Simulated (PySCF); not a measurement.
PySCF input (CCSD(T)/cc-pVDZ):

```python
from pyscf import gto, scf, mp, cc as ccmod

mol = gto.M(
    atom='''
    C     0.04738605   -0.73399474   -0.76077700
    S    -0.05175946   -0.05642156    0.82248580
    C    -0.02223317    0.71256593   -0.86933753
    H     0.77601324   -1.44171845   -1.12765131
    H     0.86305124    1.29896650   -1.09971049
    H    -0.96183053    1.17406972   -1.15172393
    ''',
    basis='cc-pvdz',
    charge=0,
    spin=1,
    verbose=4,
)

mf = scf.UHF(mol)
mf.conv_tol = 1e-10
mf.max_cycle = 100
mf.kernel()
mo, _, stable, _ = mf.stability(return_status=True)
if not stable:
    mf.kernel(mf.make_rdm1(mo, mf.mo_occ))
mp2 = mp.MP2(mf, frozen=7).run()
cc = ccmod.CCSD(mf, frozen=7)
cc.max_cycle = 100
cc.kernel()
et = cc.ccsd_t()
print(f'E(CCSD(T)) = {cc.e_tot + et:.9f}')
```

End of the output:

```
Extra cycle  E= -474.933666398334  delta_E= -6.93e-12  |g|= 1.31e-06  |ddm|= 3.09e-06
converged SCF energy = -474.933666398334  <S^2> = 0.76840831  2S+1 = 2.0183244
uhf_internal: lowest eigs of H = [0.20383963 0.2775357  0.32881243]
<class 'pyscf.scf.uhf.UHF'> wavefunction is stable in the internal stability analysis

******** <class 'pyscf.mp.ump2.UMP2'> ********
nocc = (np.int64(9), np.int64(8)), nmo = (54, 54)
frozen orbitals 7
E(UMP2) = -475.316625511129  E_corr = -0.382959112794917
E(SCS-UMP2) = -475.308957998609  E_corr = -0.375291600275498
E_corr(same-spin) = -0.0972223097058486
E_corr(oppo-spin) = -0.285736803089068

******** <class 'pyscf.cc.uccsd.UCCSD'> ********
CC2 = 0
CCSD nocc = (np.int64(9), np.int64(8)), nmo = (54, 54)
frozen orbitals 7
max_cycle = 100
direct = 0
conv_tol = 1e-07
conv_tol_normt = 1e-06
diis_space = 6
diis_start_cycle = 0
diis_start_energy_diff = 1e+09
Init t2, MP2 energy = -0.382959106687234
Init E_corr(UCCSD) = -0.382959106689284
cycle = 1  E_corr(UCCSD) = -0.402005865062933  dE = -0.0190467584  norm(t1,t2) = 0.0855364
cycle = 2  E_corr(UCCSD) = -0.413068265087835  dE = -0.0110624  norm(t1,t2) = 0.0288076
cycle = 3  E_corr(UCCSD) = -0.415400363473888  dE = -0.00233209839  norm(t1,t2) = 0.0197333
cycle = 4  E_corr(UCCSD) = -0.417973942225579  dE = -0.00257357875  norm(t1,t2) = 0.0110618
cycle = 5  E_corr(UCCSD) = -0.417747394143474  dE = 0.000226548082  norm(t1,t2) = 0.00615289
cycle = 6  E_corr(UCCSD) = -0.417665108880103  dE = 8.22852634e-05  norm(t1,t2) = 0.00187282
cycle = 7  E_corr(UCCSD) = -0.417754394408621  dE = -8.92855285e-05  norm(t1,t2) = 0.000879972
cycle = 8  E_corr(UCCSD) = -0.417749283784756  dE = 5.11062386e-06  norm(t1,t2) = 0.000319923
cycle = 9  E_corr(UCCSD) = -0.417743418761838  dE = 5.86502292e-06  norm(t1,t2) = 0.000159868
cycle = 10  E_corr(UCCSD) = -0.417741713922084  dE = 1.70483975e-06  norm(t1,t2) = 5.67631e-05
cycle = 11  E_corr(UCCSD) = -0.417742119670666  dE = -4.05748582e-07  norm(t1,t2) = 2.74679e-05
cycle = 12  E_corr(UCCSD) = -0.417742198408852  dE = -7.87381857e-08  norm(t1,t2) = 1.55421e-05
cycle = 13  E_corr(UCCSD) = -0.417742095860219  dE = 1.02548633e-07  norm(t1,t2) = 7.86267e-06
cycle = 14  E_corr(UCCSD) = -0.417741877733456  dE = 2.18126763e-07  norm(t1,t2) = 3.51526e-06
cycle = 15  E_corr(UCCSD) = -0.417741817904135  dE = 5.98293211e-08  norm(t1,t2) = 2.00552e-06
cycle = 16  E_corr(UCCSD) = -0.417741842798957  dE = -2.48948221e-08  norm(t1,t2) = 7.81669e-07
UCCSD converged
E(UCCSD) = -475.3514082411328  E_corr = -0.4177418427989572
UCCSD(T) correction = -0.0151812419503049
E(CCSD(T)) = -475.366589483
```
